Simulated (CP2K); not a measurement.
# AM1 run of C3H4ClF (SMILES C=C(Cl)CF), part 2 of 2

CP2K 2026.2. The steps go on from the part before.

**3. The distorted shape**

The input, molecule.xyz:

```xyz
9

C      0.580467     0.841101    -1.026212
C      0.551490    -0.151767    -0.082291
Cl     2.026034    -0.915734     0.364187
C     -0.761227    -0.574587     0.768338
F     -1.777562     0.108809     0.370715
H     -0.268680     1.382680    -1.274996
H      1.396196     1.170112    -1.521479
H     -0.827070    -1.594255     0.542363
H     -0.463811    -0.396213     1.766865
```

The input, mol.inp:

```
&GLOBAL
  PROJECT_NAME mol
  RUN_TYPE ENERGY_FORCE
  PRINT_LEVEL MEDIUM
&END

&FORCE_EVAL
  METHOD Quickstep
  &DFT
    &QS
      METHOD AM1
      EPS_DEFAULT 1.0E-10
      &SE
        &COULOMB
          CUTOFF [angstrom] 50
          RC_RANGE [angstrom] 0
        &END
        &EXCHANGE
          CUTOFF [angstrom] 50
          RC_RANGE [angstrom] 0
        &END
      &END
    &END
    &POISSON
      PERIODIC NONE
      POISSON_SOLVER ANALYTIC
    &END
    &SCF
      SCF_GUESS ATOMIC
      EPS_SCF 1.0E-07
      MAX_SCF 150
      ADDED_MOS 8
      &DIAGONALIZATION
        ALGORITHM STANDARD
      &END
      &MIXING
        METHOD DIRECT_P_MIXING
        ALPHA 0.4
      &END
    &END
    &PRINT
      &MOMENTS
        PERIODIC F
        REFERENCE COM
        MAX_MOMENT 1
      &END
      &MO ON
        ENERGIES T
        OCCUPATION_NUMBERS T
        NDIGITS 6
        &EACH
          QS_SCF 0
        &END
        ADD_LAST NUMERIC
      &END
      &HIRSHFELD OFF
      &END
    &END
  &END
  &SUBSYS
    &CELL
      ABC 11.8 11 11.3
      PERIODIC NONE
    &END
    &TOPOLOGY
      COORD_FILE_NAME molecule.xyz
      COORD_FILE_FORMAT XYZ
      &CENTER_COORDINATES
      &END
    &END
  &END
  &PRINT
    &FORCES ON
    &END
  &END
&END
```

Run with:

```
$ OMP_NUM_THREADS=1 cp2k.psmp -i mol.inp -o mol.out
```

The log of the run:

```text
CP2K| version string:                                       CP2K version 2026.2
 CP2K| Input file name                                                   mol.inp

 GLOBAL| Basis set file name                                           BASIS_SET
 GLOBAL| Potential file name                                           POTENTIAL
 GLOBAL| Coordinate file name                                       molecule.xyz
 GLOBAL| Method name                                                        CP2K
 GLOBAL| Project name                                                        mol
 GLOBAL| Run type                                                   ENERGY_FORCE
 GLOBAL| FFT library                                                       FFTW3
 GLOBAL| Diagonalization library                                       ScaLAPACK
 GLOBAL| Global print level                                               MEDIUM
 GLOBAL| Total number of message passing processes                             1
 GLOBAL| Number of threads for this process                                    1
 GLOBAL| CPU model name                                                  UNKNOWN

 CELL| Volume [angstrom^3]:                                          1466.740000
 CELL| Vector a [angstrom]:      11.800     0.000     0.000   |a| =    11.800000
 CELL| Vector b [angstrom]:       0.000    11.000     0.000   |b| =    11.000000
 CELL| Vector c [angstrom]:       0.000     0.000    11.300   |c| =    11.300000
 CELL| Angle (b,c), alpha [degree]:                                    90.000000
 CELL| Angle (a,c), beta  [degree]:                                    90.000000
 CELL| Angle (a,b), gamma [degree]:                                    90.000000
 CELL| Numerically orthorhombic:                                             YES
 CELL| Periodicity                                                          NONE

 GENERATE|  Preliminary Number of Bonds generated:                             0
 GENERATE|  Achieved consistency in connectivity generation.

                                   2008 - 2015

 SEMIEMPIRICAL|                             Coulomb Integral cutoff/taper values
 SEMIEMPIRICAL| Cutoff [a.u.]                                             94.486
 SEMIEMPIRICAL| Taper  [a.u.]                                             94.486
 SEMIEMPIRICAL| Range  [a.u.]                                              0.000

 SEMIEMPIRICAL|                            Exchange Integral cutoff/taper values
 SEMIEMPIRICAL| Cutoff [a.u.]                                             94.486
 SEMIEMPIRICAL| Taper  [a.u.]                                             94.486
 SEMIEMPIRICAL| Range  [a.u.]                                              0.000

 ATOMIC KIND INFORMATION

  1. Atomic kind: C                                     Number of atoms:       3

     Orbital Basis Set                                             Carbon_STO-6G

       Number of orbital shell sets:                                           2
       Number of orbital shells:                                               2
       Number of primitive Cartesian functions:                               12
       Number of Cartesian basis functions:                                    4
       Number of spherical basis functions:                                    4
       Norm type:                                                              2

     AE Potential information for                                         Carbon
       Gaussian exponent of the core charge distribution:               3.373250
       Electronic configuration (s p d ...):                       2   2   0   0

  2. Atomic kind: Cl                                    Number of atoms:       1

     Orbital Basis Set                                           Chlorine_STO-6G

       Number of orbital shell sets:                                           2
       Number of orbital shells:                                               2
       Number of primitive Cartesian functions:                               12
       Number of Cartesian basis functions:                                    4
       Number of spherical basis functions:                                    4
       Norm type:                                                              2

     AE Potential information for                                       Chlorine
       Gaussian exponent of the core charge distribution:               2.040608
       Electronic configuration (s p d ...):                       2   5   0   0

  3. Atomic kind: F                                     Number of atoms:       1

     Orbital Basis Set                                           Fluorine_STO-6G

       Number of orbital shell sets:                                           2
       Number of orbital shells:                                               2
       Number of primitive Cartesian functions:                               12
       Number of Cartesian basis functions:                                    4
       Number of spherical basis functions:                                    4
       Norm type:                                                              2

     AE Potential information for                                       Fluorine
       Gaussian exponent of the core charge distribution:               3.858025
       Electronic configuration (s p d ...):                       2   5   0   0

  4. Atomic kind: H                                     Number of atoms:       4

     Orbital Basis Set                                           Hydrogen_STO-6G

       Number of orbital shell sets:                                           1
       Number of orbital shells:                                               1
       Number of primitive Cartesian functions:                                6
       Number of Cartesian basis functions:                                    1
       Number of spherical basis functions:                                    1
       Norm type:                                                              2

     AE Potential information for                                       Hydrogen
       Gaussian exponent of the core charge distribution:              12.500000
       Electronic configuration (s p d ...):                       1   0   0   0

 MOLECULE KIND INFORMATION

 All atoms are their own molecule, skipping detailed information

 TOTAL NUMBERS AND MAXIMUM NUMBERS

  Total number of            - Atomic kinds:                                   4
                             - Atoms:                                          9
                             - Shell sets:                                    14
                             - Shells:                                        14
                             - Primitive Cartesian functions:                 84
                             - Cartesian basis functions:                     24
                             - Spherical basis functions:                     24

  Maximum angular momentum of the orbital basis functions:                     1

 MODULE QUICKSTEP: ATOMIC COORDINATES IN ANGSTROM

   Atom Kind Element         X             Y             Z       Z(eff)     Mass
      1    1 C     6      6.356231      6.446889      4.501095   4.0000  12.0107
      2    1 C     6      6.327254      5.454020      5.445016   4.0000  12.0107
      3    2 Cl   17      7.801798      4.690054      5.891494   7.0000  35.4530
      4    1 C     6      5.014537      5.031200      6.295645   4.0000  12.0107
      5    3 F     9      3.998202      5.714596      5.898022   7.0000  18.9984
      6    4 H     1      5.507084      6.988467      4.252311   1.0000   1.0079
      7    4 H     1      7.171960      6.775900      4.005828   1.0000   1.0079
      8    4 H     1      4.948694      4.011532      6.069670   1.0000   1.0079
      9    4 H     1      5.311953      5.209574      7.294172   1.0000   1.0079

 SCF PARAMETERS         Density guess:                                    ATOMIC
                        --------------------------------------------------------
                        max_scf:                                             150
                        max_scf_history:                                       0
                        max_diis:                                              4
                        --------------------------------------------------------
                        eps_scf:                                        1.00E-07
                        eps_scf_history:                                0.00E+00
                        eps_diis:                                       1.00E-01
                        eps_eigval:                                     1.00E-05
                        --------------------------------------------------------
                        level_shift [a.u.]:                             0.000000
                        added MOs                                         8    0
                        --------------------------------------------------------
                        Mixing method:                           DIRECT_P_MIXING
                        --------------------------------------------------------
                        No outer SCF

 PW_GRID| Information for grid number                                          1
 PW_GRID| Cutoff [a.u.]                                                      1.0
 PW_GRID| spherical cutoff:                                                   NO
 PW_GRID|   Bounds   1             -6       5                Points:          12
 PW_GRID|   Bounds   2             -4       4                Points:           9
 PW_GRID|   Bounds   3             -4       4                Points:           9
 PW_GRID| Volume element (a.u.^3)   10.18         Volume (a.u.^3)      9898.0523
 PW_GRID| Grid span                                                    FULLSPACE

 POISSON| Solver                                                        ANALYTIC
 POISSON| Periodicity                                                       NONE

 Extrapolation method: initial_guess

 Number of electrons:                                                         30
 Number of occupied orbitals:                                                 15
 Number of molecular orbitals:                                                23

 Number of orbital functions:                                                 24
 Number of independent orbital functions:                                     24

 SCF WAVEFUNCTION OPTIMIZATION

  Step     Update method      Time    Convergence         Total energy    Change
  ------------------------------------------------------------------------------
     1 P_Mix/Diag. 0.40E+00    0.0     0.77311804       -41.0756180981 -4.11E+01
     2 P_Mix/Diag. 0.40E+00    0.0     0.46900883       -43.2601570828 -2.18E+00
     3 P_Mix/Diag. 0.40E+00    0.0     0.28546466       -44.8453354318 -1.59E+00
     4 P_Mix/Diag. 0.40E+00    0.0     0.17737205       -45.9021437269 -1.06E+00
     5 P_Mix/Diag. 0.40E+00    0.0     0.11368763       -46.5772470245 -6.75E-01
     6 P_Mix/Diag. 0.40E+00    0.0     0.08871251       -46.9985207717 -4.21E-01
     7 DIIS/Diag.  0.86E-02    0.0     0.11571830       -47.2578767602 -2.59E-01
     8 P_Mix/Diag. 0.40E+00    0.0     0.00118476       -47.6599982574 -4.02E-01
     9 DIIS/Diag.  0.72E-04    0.0     0.00091104       -47.6599999315 -1.67E-06
    10 DIIS/Diag.  0.13E-03    0.0     0.00030327       -47.6600036203 -3.69E-06
    11 DIIS/Diag.  0.21E-03    0.0     0.00018367       -47.6600029241  6.96E-07
    12 DIIS/Diag.  0.17E-03    0.0     0.00007816       -47.6600033388 -4.15E-07
    13 DIIS/Diag.  0.18E-03    0.0     0.00077873       -47.6600031704  1.68E-07
    14 DIIS/Diag.  0.23E-05    0.0     0.00000779       -47.6600040746 -9.04E-07
    15 DIIS/Diag.  0.10E-05    0.0     0.00000476       -47.6600040747 -1.08E-10
    16 DIIS/Diag.  0.24E-06    0.0     0.00000065       -47.6600040748 -2.66E-11
    17 DIIS/Diag.  0.86E-07    0.0     0.00000013       -47.6600040748 -8.74E-13
    18 DIIS/Diag.  0.59E-07    0.0     0.00000008       -47.6600040748 -8.53E-14

  *** SCF run converged in    18 steps ***

  Core-core repulsion energy [eV]:                           2171.68116076547631
  Core Hamiltonian energy [eV]:                             -2099.06938188855793
  Two-electron integral energy [eV]:                        -2739.01288872126815
  Electronic energy [eV]:                                   -3468.57582624919223

  Total energy [eV]:                                        -1296.89466548371570

  Atomic reference energy [eV]:                              1295.86727622578405
  Heat of formation [kcal/mol]:                               -23.69216100163438

 MO| EIGENVALUES AND OCCUPATION NUMBERS
 MO|
 MO|  Index      Eigenvalue [a.u.]        Eigenvalue [eV]             Occupation
 MO|      1              -1.891906             -51.481371               2.000000
 MO|      2              -1.389540             -37.811311               2.000000
 MO|      3              -1.230256             -33.476956               2.000000
 MO|      4              -1.048477             -28.530510               2.000000
 MO|      5              -0.795313             -21.641558               2.000000
 MO|      6              -0.670275             -18.239105               2.000000
 MO|      7              -0.666437             -18.134663               2.000000
 MO|      8              -0.639086             -17.390408               2.000000
 MO|      9              -0.571142             -15.541568               2.000000
 MO|     10              -0.516631             -14.058251               2.000000
 MO|     11              -0.501977             -13.659476               2.000000
 MO|     12              -0.461475             -12.557373               2.000000
 MO|     13              -0.454535             -12.368529               2.000000
 MO|     14              -0.423296             -11.518461               2.000000
 MO|     15              -0.369249             -10.047770               2.000000
 MO|     16               0.020383               0.554643               0.000000
 MO|     17               0.044778               1.218466               0.000000
 MO|     18               0.096251               2.619117               0.000000
 MO|     19               0.136881               3.724731               0.000000
 MO|     20               0.142668               3.882190               0.000000
 MO|     21               0.166776               4.538211               0.000000
 MO|     22               0.180305               4.906336               0.000000
 MO|     23               0.188221               5.121761               0.000000
 MO| Sum:                                                              30.000000
 MO| E(Fermi):           -0.369249 a.u.        -10.047770 eV
 MO| Band gap:            0.389632 a.u.         10.602413 eV

 POPULATION ANALYSIS

  # Atom   Element   Kind        Atomic population                    Net charge
       1      C         1                 4.187606                     -0.187606
       2      C         1                 4.179690                     -0.179690
       4      C         1                 3.891930                      0.108070
       3      Cl        2                 7.032209                     -0.032209
       5      F         3                 7.134346                     -0.134346
       6      H         4                 0.877621                      0.122379
       7      H         4                 0.875544                      0.124456
       8      H         4                 0.913404                      0.086596
       9      H         4                 0.907652                      0.092348
 # Total charge                          30.000000                     -0.000000

 SE_DIPOLE| Dipole type                                             non-periodic
 SE_DIPOLE| Moment [a.u.]           0.07632242       0.03682808      -0.11522106
 SE_DIPOLE| Moment [Debye]          0.19399223       0.09360763      -0.29286271
 SE_DIPOLE| Derivative [a.u.]       0.00000000       0.00000000       0.00000000

 ENERGY| Total FORCE_EVAL ( QS ) energy [hartree]            -47.660004074774101

 FORCES| Atomic forces [hartree/bohr]
 FORCES|   Atom     x               y               z               |f|
 FORCES|      1 -2.67874791E-02 -7.50421687E-02  7.84235064E-02   1.11799564E-01
 FORCES|      2 -8.82681618E-03  2.95122630E-02 -9.46286372E-03   3.22247132E-02
 FORCES|      3 -1.68809972E-02  1.44293892E-03 -1.41408668E-03   1.70014640E-02
 FORCES|      4  1.34277701E-01  1.15902428E-03 -4.05881694E-02   1.40282728E-01
 FORCES|      5 -9.59430336E-02  5.97098595E-02 -2.84810979E-02   1.16539718E-01
 FORCES|      6 -4.68563378E-02  2.09280340E-02 -9.15457940E-03   5.21277788E-02
 FORCES|      7  6.49098622E-02  1.58940653E-02 -3.32149303E-02   7.46266917E-02
 FORCES|      8 -1.09857429E-02 -6.19169231E-02 -6.98701986E-03   6.32709283E-02
 FORCES|      9  7.09284396E-03  8.31290687E-03  5.08792408E-02   5.20395042E-02
 FORCES| Sum    -6.55725474E-16  6.93889390E-18 -3.19189120E-16
 FORCES| Total atomic force                                       7.29318682E-16

 MEMORY| Estimated peak process memory [MiB]                                 138

 -------------------------------------------------------------------------------
 ----                             MULTIGRID INFO                            ----
 -------------------------------------------------------------------------------
 total grid count     :          1806              cutoff [a.u.]            1.00

 -------------------------------------------------------------------------------
 -                                                                             -
 -                                T I M I N G                                  -
 -                                                                             -
 -------------------------------------------------------------------------------
 SUBROUTINE                       CALLS  ASD         SELF TIME        TOTAL TIME
                                MAXIMUM       AVERAGE  MAXIMUM  AVERAGE  MAXIMUM
 CP2K                                 1  1.0    0.003    0.003    0.038    0.038
 qs_forces                            1  2.0    0.000    0.000    0.030    0.030
 qs_energies                          1  3.0    0.000    0.000    0.028    0.028
 scf_env_do_scf                       1  4.0    0.000    0.000    0.026    0.026
 scf_env_do_scf_inner_loop           18  5.0    0.001    0.001    0.026    0.026
 qs_scf_new_mos                      18  6.0    0.000    0.000    0.018    0.018
 calculate_dm_sparse                 18  7.0    0.000    0.000    0.011    0.011
 cp_dbcsr_plus_fm_fm_t               18  8.0    0.000    0.000    0.011    0.011
 dbcsr_multiply_generic              18  9.0    0.001    0.001    0.008    0.008
 rebuild_ks_matrix                   19  6.8    0.000    0.000    0.006    0.006
 build_se_fock_matrix                19  7.8    0.000    0.000    0.006    0.006
 qs_ks_update_qs_env                 18  6.0    0.000    0.000    0.006    0.006
 build_fock_matrix_coulomb           19  8.8    0.001    0.001    0.004    0.004
 make_m2s                            36 10.0    0.000    0.000    0.004    0.004
 qs_init_subsys                       1  2.0    0.001    0.001    0.003    0.003
 -------------------------------------------------------------------------------

 -------------------------------------------------------------------------------
```

Run time: 0.28 s. Hardware: 1 thread of Arm Neoverse V1, shared host.

**4. Results**

This closing draws on all 2 parts.

At AM1:

| quantity | value |
| --- | --- |
| first shape: total energy | -47.69487 Eh |
| first shape: dipole moment | 0.21 D |
| first shape: HOMO energy | -10.37 eV |
| first shape: LUMO energy | 0.57 eV |
| first shape: HOMO–LUMO gap | 10.94 eV |
| first shape: heat of formation at this unrelaxed shape | -45.6 kcal/mol |
| first shape: largest force on an atom | 1.860 eV/Å |
| distorted shape: total energy | -47.66000 Eh |
| distorted shape: dipole moment | 0.36 D |
| distorted shape: HOMO energy | -10.05 eV |
| distorted shape: LUMO energy | 0.55 eV |
| distorted shape: HOMO–LUMO gap | 10.60 eV |
| distorted shape: heat of formation at this unrelaxed shape | -23.7 kcal/mol |
| distorted shape: largest force on an atom | 7.214 eV/Å |
| energy change with the atoms displaced | 0.949 eV |

In words: With the atoms displaced the energy rises by 0.95 eV (21.9 kcal/mol). The first shape isn't relaxed at this level, so the change isn't measured from a minimum. The largest force (first shape) is 1.86 eV/Å: the shape isn't a stationary point for this species at this level.
